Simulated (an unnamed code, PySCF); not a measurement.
The pair A = CH4 (SMILES C) (first 5 atoms), B = C2H6 (SMILES CC); geometry from B3LYP-D3(BJ)/def2-TZVP.
(charge 0, multiplicity 1):
```tsv
atom	x (Å)	y (Å)	z (Å)
C	-0.0275	0.0229	0.1292
H	-0.9849	-0.4955	0.0926
H	0.2673	0.3115	-0.8789
H	-0.1193	0.9120	0.7509
H	0.7267	-0.6383	0.5538
C	-0.3961	-0.6555	3.9321
C	0.4305	0.6268	3.9060
H	0.2008	-1.5054	4.2697
H	-0.7832	-0.8972	2.9407
H	-1.2496	-0.5637	4.6070
H	0.8164	0.8711	4.8978
H	-0.1658	1.4763	3.5663
H	1.2848	0.5349	3.2326
```

Frozen-core correlation. Rows in 6-31G* carry no dispersion term and start afresh at each structure (6-31G* with six Cartesian d functions). MP2/6-31G* freezes PySCF's default core.

The values were computed with the unnamed code (Gaussian basis) for Hartree–Fock, density functionals and correlated methods; PySCF for 6-31G* rows.

Total energies (hartree), monomers frozen at their geometry in the pair:

| structure | HF/6-31G* | MP2/6-31G* | MP2/aug-cc-pVDZ |
|---|---|---|---|
| AB | -119.4229303 | -119.8277938 | -119.9204623 |
| A in the pair's basis | -40.1951991 | -40.3328648 | -40.3681755 |
| B in the pair's basis | -79.2286850 | -79.4950016 | -79.5512962 |
| A | -40.1950886 | -40.3325496 | -40.3675133 |
| B | -79.2285978 | -79.4947286 | -79.5507460 |

### Question
Work out the interaction energy without and with the counterpoise correction, and the superposition error, for each level.

### Answer

E(AB) − E(A) − E(B), times 627.509 kcal/mol, with the monomers in their own basis and then in the pair's basis:
- HF/6-31G*: 0.47 uncorrected, 0.60 corrected; the monomers gain 0.12 kcal/mol from borrowed functions
- MP2/6-31G*: -0.32 uncorrected, 0.05 corrected; the monomers gain 0.37 kcal/mol from borrowed functions
- MP2/aug-cc-pVDZ: -1.38 uncorrected, -0.62 corrected; the monomers gain 0.76 kcal/mol from borrowed functions

The unnamed code is a program for electronic structure.
